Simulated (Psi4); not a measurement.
**CHCl2F (dichlorofluoromethane): HF/cc-pVDZ-DK (sfX2C, sweep point 1)**

What is the vertical electron affinity of CHCl2F (dichlorofluoromethane) at HF/cc-pVDZ-DK (sfX2C, sweep point 1)? 

Program for the calculation: Psi4 1.11.

## Step 1: The molecule

The species is CHCl2F (5 atoms), meant as a singlet with charge 0. SMILES: `FC(Cl)Cl`. The shape is that of a PBE0-D4/def2-TZVP optimisation.

Bond lengths: F1–C2 1.340 Å, C2–Cl3 1.759 Å, C2–Cl4 1.759 Å, C2–H5 1.088 Å. Angles: F1–C2–Cl3 109.4°, F1–C2–Cl4 109.4°, Cl3–C2–Cl4 111.6°, F1–C2–H5 109.7°, Cl3–C2–H5 108.4°, Cl4–C2–H5 108.4°.

## Step 2: The energy at HF/cc-pVDZ-DK (sfX2C, sweep point 1)

calc.inp reads:

```
memory 1600 mb

molecule {
  F     -1.11607225     0.25038871     2.32511902
  C      0.01209425     0.18783878     0.05801459
  Cl     2.75881117    -1.67580913     0.23980625
  Cl    -2.11724915    -0.99248416    -2.20549936
  H      0.55671332     2.09079298    -0.49605311
  units au
  symmetry c1
}

set {
  puream       true
  scf_type     pk
  relativistic x2c
}

energy('scf/cc-pVDZ-DK')
print_variables()
```

Command:

```console
psi4 calc.inp calc.out -n 1
```

calc.out:

```text
[...]
  Running in c1 symmetry.
[...]
  Nuclear repulsion =  211.954260614538413
[...]
  Multiplicity = 1
[...]
  Nalpha       = 25
  Nbeta        = 25
[...]
    Number of basis functions: 69
[...]
    WARNING: The X2C and Dirac Hamiltonians have substatially different eigenvalues!
             This is probably caused by the recontraction of the basis set.
[...]
   @RHF iter   1: -1059.72117530317746   -1.70699e-01   5.59174e-03 ADIIS/DIIS
[...]
   @RHF iter   8: -1059.79698280381535   -2.93339e-08   4.86906e-07 DIIS
[...]
    Orbital Energies [Eh]
    ---------------------
    Doubly Occupied:
       1A   -105.231396     2A   -105.231394     3A    -26.369323
       4A    -11.463793     5A    -10.651936     6A    -10.651908
       7A     -8.054219     8A     -8.054216     9A     -8.050526
      10A     -8.050523    11A     -8.050455    12A     -8.050452
      13A     -1.675224    14A     -1.209935    15A     -1.125885
      16A     -0.919187    17A     -0.779675    18A     -0.738850
      19A     -0.723431    20A     -0.602913    21A     -0.570126
      22A     -0.503419    23A     -0.480824    24A     -0.473748
      25A     -0.458947
[...]
  @RHF Final Energy: -1059.79698280381535
   => Energetics <=
    Nuclear Repulsion Energy =            211.9542606145384127
    One-Electron Energy =               -1887.1577360594278616
    Two-Electron Energy =                 615.4064926410740100
    Total Energy =                      -1059.7969828038153537
[...]
 Multipole Moments:
 ------------------------------------------------------------------------------------
     Multipole            Electronic (a.u.)      Nuclear  (a.u.)        Total (a.u.)
 ------------------------------------------------------------------------------------
 L = 1.  Multiply by 2.5417464519 to convert [e a0] to [Debye]
 Dipole X            :         -0.3432366            0.5410048            0.1977682
 Dipole Y            :         -0.8941464            1.4021284            0.5079820
 Dipole Z            :          0.4344808           -0.6868901           -0.2524093
 Magnitude           :                                                    0.6007233
[...]
```

It took 3.3 s on 1 thread of AMD EPYC 9R45 (Zen 5), shared host; peak memory 0.32 GiB.

## Step 3: The doublet anion, same level

job.in reads:

```
memory 1.6 GB

molecule {
  -1 2
  F     -1.11607225     0.25038871     2.32511902
  C      0.01209425     0.18783878     0.05801459
  Cl     2.75881117    -1.67580913     0.23980625
  Cl    -2.11724915    -0.99248416    -2.20549936
  H      0.55671332     2.09079298    -0.49605311
  units bohr
  symmetry c1
}

set globals {
  basis cc-pVDZ-DK
  reference uhf
  puream true
  scf_type pk
  maxiter 150
  relativistic x2c
}

energy('scf')
```

Command:

```console
psi4 -n 1 job.in job.out
```

job.out:

```text
[...]
  Running in c1 symmetry.
[...]
  Nuclear repulsion =  211.954260614538413
[...]
  Multiplicity = 2
[...]
  Nalpha       = 26
  Nbeta        = 25
[...]
    Number of basis functions: 69
[...]
    WARNING: The X2C and Dirac Hamiltonians have substatially different eigenvalues!
             This is probably caused by the recontraction of the basis set.
[...]
   @UHF iter   1: -1059.63135134557388   -8.08751e-02   4.42985e-03 ADIIS/DIIS
[...]
   @UHF iter  12: -1059.68264834221213   -7.13308e-08   4.82162e-07 DIIS
[...]
   @S^2 Observed:                7.635790955E-01
[...]
    Orbital Energies [Eh]
    ---------------------
    Alpha Occupied:
       1A   -104.962466     2A   -104.962460     3A    -26.141641
       4A    -11.157810     5A    -10.382823     6A    -10.382803
       7A     -7.787408     8A     -7.787402     9A     -7.781187
      10A     -7.781179    11A     -7.780964    12A     -7.780956
      13A     -1.449081    14A     -0.964841    15A     -0.875280
      16A     -0.688542    17A     -0.548406    18A     -0.510373
      19A     -0.509625    20A     -0.374128    21A     -0.331448
      22A     -0.259587    23A     -0.234880    24A     -0.229516
      25A     -0.215721    26A      0.074082
    Alpha Virtual:
[...]
  @UHF Final Energy: -1059.68264834221213
   => Energetics <=
    Nuclear Repulsion Energy =            211.9542606145384127
    One-Electron Energy =               -1899.9015110034924874
    Two-Electron Energy =                 628.2646020467417429
    Total Energy =                      -1059.6826483422123601
  UHF NO Occupations:
  HONO-2 :   24  A 1.9973499
  HONO-1 :   25  A 1.9966601
[...]
 Multipole Moments:
 ------------------------------------------------------------------------------------
     Multipole            Electronic (a.u.)      Nuclear  (a.u.)        Total (a.u.)
 ------------------------------------------------------------------------------------
 L = 1.  Multiply by 2.5417464519 to convert [e a0] to [Debye]
 Dipole X            :         -0.6129365            0.5410048           -0.0719316
 Dipole Y            :         -0.9759932            1.4021284            0.4261352
 Dipole Z            :          0.9496011           -0.6868901            0.2627110
 Magnitude           :                                                    0.5057494
[...]
```

It took 3.3 s on 1 thread of AMD EPYC 9R45 (Zen 5), shared host; peak memory 0.32 GiB.

## Step 4: Outcome

Level: HF/cc-pVDZ-DK (sfX2C, sweep point 1).

| quantity | value |
| --- | --- |
| singlet CHCl2F: total energy | -1059.79698 Eh |
| singlet CHCl2F: dipole moment | 1.53 D |
| singlet CHCl2F: HOMO energy | -12.49 eV |
| singlet CHCl2F: LUMO energy | 4.01 eV |
| singlet CHCl2F: HOMO–LUMO gap | 16.49 eV |
| doublet anion: total energy | -1059.68265 Eh |
| doublet anion: HOMO energy (highest over α and β) | 2.02 eV |
| doublet anion: LUMO energy (lowest over α and β) | 10.47 eV |
| doublet anion: ⟨S²⟩ | 0.764 |
| vertical electron affinity (to the doublet anion) | -3.111 eV |

In words: The anion lies 3.11 eV (300 kJ/mol) above the neutral: the electron isn't bound at this level, and such a value depends on the basis. Without diffuse functions anions come out too high. Hartree–Fock misses the correlation that binds many anions. The HOMO (doublet anion) lies at positive energy, 2.02 eV: the electron is unbound at this level or held by a compact basis; values depend on the basis.
